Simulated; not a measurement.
in.yaml

```yaml
crystal:
  periodic: [false, false, false]
  atoms:
    - {symbol: Si, position_ang: [0.041195, -0.000001, 1.713745]}
    - {symbol: As, position_ang: [-0.039574, 0.000000, -0.616084]}
    - {symbol: H, position_ang: [0.896876, 1.136053, -0.978919]}
    - {symbol: H, position_ang: [0.896876, -1.136052, -0.978920]}
basis:
  gaussian: {orbitals: cc-pVDZ}
total_charge: 1
magnetization: {spin_polarized: true, initial_magnetization: 3}
correlation: {method: bccd, electrons: outside_noble_gas}
output: {forces: true}
```

```sh
$ dft run in.yaml --threads 1 --pin off --events-out ev --progress --plain --max-ram 2393MiB
```

**Question.** One thing in this input was set wrong on purpose, beside settings that are merely unusual. What is the gravest fault, and what does the program do?

**Answer.** Multiplicity of wrong parity. How the run ends: refused.
```
Error: a molecule whose nuclei and cores have a total charge of 49 cannot have a net charge of 1 together with 3 unpaired electrons
```

Cost: the BCCD/cc-pVDZ run behind this (4 atoms in its input) lasted 0.03 s of wall time on one thread of Intel Xeon 6975P-C. The host was shared, and the program was a development build.
